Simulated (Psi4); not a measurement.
# CH4AlN (SMILES C#[N+][AlH3-]) at wB97M-V/6-31G(d) (spherical functions, ints tolerance 1e-06, sweep point 3)

What is the vertical electron affinity of CH4AlN at wB97M-V/6-31G* (spherical functions, ints tolerance 1e-06, sweep point 3)? 

The calculation is run with Psi4 1.11.

4 further runs of the same task are left out: 4 set aside as unsound or not needed.

### Step 1. The molecule

The species is CH4AlN (7 atoms), meant as a singlet with charge 0. SMILES: `C#[N+][AlH3-]`. The shape comes from GFN2-xTB, which is rough for such elements, and wasn't checked as a minimum.

Bond lengths: C1–N2 1.139 Å, N2–Al3 2.000 Å, C1–H4 1.060 Å, Al3–H5 1.564 Å, Al3–H6 1.565 Å, Al3–H7 1.566 Å. Angles: C1–N2–Al3 178.2°, N2–C1–H4 179.8°, N2–Al3–H5 97.0°, N2–Al3–H6 96.3°, N2–Al3–H7 96.1°, H5–Al3–H6 118.7°, H5–Al3–H7 118.8°, H6–Al3–H7 118.7°.

### Step 2. The energy at wB97M-V/6-31G(d) (spherical functions, ints tolerance 1e-06, sweep point 3)

job.inp reads:

```
memory 1.6 GB

molecule geom {
  C     -0.725960    -1.719500     0.228770
  N     -0.304390    -0.672260     0.076330
  Al     0.484780     1.150880    -0.155310
  H     -1.120610    -2.692910     0.372220
  H     -0.078600     1.420840    -1.589300
  H     -0.233890     1.806040     1.070950
  H      1.978670     0.706910    -0.003660
  units angstrom
  symmetry c1
}

set {
  basis 6-31G*
  puream true
  scf_type direct
  dft_radial_points 99
  dft_spherical_points 590
  ints_tolerance 1e-06
  maxiter 60
}

e_tot, wfn = energy('wb97m-v', return_wfn=True)
print_variables()
```

On the command line:

```sh
$ psi4 -n 1 job.inp job.out
```

job.out:

```text
[...]
  Running in c1 symmetry.
[...]
  Nuclear repulsion =   83.929207868011247
[...]
  Multiplicity = 1
[...]
  Nalpha       = 15
  Nbeta        = 15
[...]
    Number of basis functions: 54
[...]
   @DF-RKS iter   1:  -337.46632760530065   -9.32614e-01   8.03750e-03 ADIIS/DIIS
[...]
   @RKS iter   9:  -337.56248328524367   -2.54286e-08   6.67807e-07 DIIS
[...]
    Orbital Energies [Eh]
    ---------------------
    Doubly Occupied:
       1A    -56.245771     2A    -14.619997     3A    -10.484810
       4A     -4.235318     5A     -2.751795     6A     -2.745795
       7A     -2.745792     8A     -1.126767     9A     -0.780578
      10A     -0.649063    11A     -0.542292    12A     -0.542277
      13A     -0.450431    14A     -0.352756    15A     -0.352667
[...]
  @RKS Final Energy:  -337.56248328524367
   => Energetics <=
    Nuclear Repulsion Energy =             83.9292078680112468
    One-Electron Energy =                -630.8923138319371446
    Two-Electron Energy =                 233.0411496461430261
    DFT Exchange-Correlation Energy =     -23.7643192610822851
    Empirical Dispersion Energy =           0.0000000000000000
    VV10 Nonlocal Energy =                  0.1237922936215539
    Total Energy =                       -337.5624832852436725
[...]
 Multipole Moments:
 ------------------------------------------------------------------------------------
     Multipole            Electronic (a.u.)      Nuclear  (a.u.)        Total (a.u.)
 ------------------------------------------------------------------------------------
 L = 1.  Multiply by 2.5417464519 to convert [e a0] to [Debye]
 Dipole X            :         -1.0117170            0.0303027           -0.9814143
 Dipole Y            :         -2.3308708           -0.0136428           -2.3445136
 Dipole Z            :          0.2877901            0.0294718            0.3172619
 Magnitude           :                                                    2.5613616
[...]
```

Wall time 69 s (1 thread of Intel Xeon Platinum 8488C (Sapphire Rapids), shared host); peak memory 0.92 GiB.

### Step 3. The doublet anion

calc.inp reads:

```
memory 1.6 GB

molecule system {
  -1 2
  C     -0.725960    -1.719500     0.228770
  N     -0.304390    -0.672260     0.076330
  Al     0.484780     1.150880    -0.155310
  H     -1.120610    -2.692910     0.372220
  H     -0.078600     1.420840    -1.589300
  H     -0.233890     1.806040     1.070950
  H      1.978670     0.706910    -0.003660
  symmetry c1
}

set globals {
  reference            uks
  puream               true
  scf_type             direct
  dft_radial_points    99
  dft_spherical_points 590
  ints_tolerance       1e-06
  maxiter              150
}

result = energy('wb97m-v/6-31G*')
```

On the command line:

```sh
$ psi4 calc.inp calc.out -n 1
```

calc.out:

```text
[...]
  Running in c1 symmetry.
[...]
  Nuclear repulsion =   83.929207868011247
[...]
  Multiplicity = 2
[...]
  Nalpha       = 16
  Nbeta        = 15
[...]
    Number of basis functions: 54
[...]
   @DF-UKS iter   1:  -337.32881635871479   -7.95103e-01   1.04724e-02 ADIIS/DIIS
[...]
   @UKS iter  15:  -337.50104682205682   -3.67442e-09   6.93940e-07 DIIS
[...]
   @S^2 Observed:                7.516306609E-01
[...]
    Orbital Energies [Eh]
    ---------------------
    Alpha Occupied:
       1A    -56.059804     2A    -14.274851     3A    -10.135588
       4A     -4.046635     5A     -2.560951     6A     -2.558611
       7A     -2.558258     8A     -0.802780     9A     -0.480496
      10A     -0.370812    11A     -0.254010    12A     -0.252847
      13A     -0.239154    14A     -0.176850    15A     -0.175283
      16A      0.075135
    Alpha Virtual:
      17A      0.243953    18A      0.301251    19A      0.305635
      20A      0.338353    21A      0.350075    22A      0.376013
      23A      0.430017    24A      0.500170    25A      0.501913
[...]
  @UKS Final Energy:  -337.50104682205682
   => Energetics <=
    Nuclear Repulsion Energy =             83.9292078680112468
    One-Electron Energy =                -638.2513573958826782
    Two-Electron Energy =                 240.6193400655908192
    DFT Exchange-Correlation Energy =     -23.9246805268384826
    Empirical Dispersion Energy =           0.0000000000000000
    VV10 Nonlocal Energy =                  0.1264431670622920
    Total Energy =                       -337.5010468220568782
[...]
 Multipole Moments:
 ------------------------------------------------------------------------------------
     Multipole            Electronic (a.u.)      Nuclear  (a.u.)        Total (a.u.)
 ------------------------------------------------------------------------------------
 L = 1.  Multiply by 2.5417464519 to convert [e a0] to [Debye]
 Dipole X            :         -0.2603796            0.0303027           -0.2300769
 Dipole Y            :         -0.5517410           -0.0136428           -0.5653838
 Dipole Z            :          0.0615324            0.0294718            0.0910042
 Magnitude           :                                                    0.6171515
[...]
```

Run time: 2.2 min. Hardware: 1 thread of Intel Xeon Platinum 8488C (Sapphire Rapids), shared host; peak memory 0.92 GiB.

### Step 4. Summary of results

At wB97M-V/6-31G* (spherical functions, ints tolerance 1e-06, sweep point 3):

| quantity | value |
| --- | --- |
| singlet CH4AlN: total energy | -337.56248 Eh |
| singlet CH4AlN: dipole moment | 6.51 D |
| singlet CH4AlN: HOMO energy | -9.60 eV |
| singlet CH4AlN: LUMO energy | 1.30 eV |
| singlet CH4AlN: HOMO–LUMO gap | 10.90 eV |
| doublet anion: total energy | -337.50105 Eh |
| doublet anion: HOMO energy (highest over α and β) | 2.04 eV |
| doublet anion: LUMO energy (lowest over α and β) | 6.64 eV |
| doublet anion: ⟨S²⟩ | 0.752 |
| vertical electron affinity (to the doublet anion) | -1.672 eV |

What this shows: The anion lies 1.67 eV (39 kcal/mol) above the neutral: the electron isn't bound at this level, and such a value depends on the basis. Without diffuse functions anions come out too high. The HOMO (doublet anion) lies at positive energy, 2.04 eV; only total energies tell whether the electron is bound.
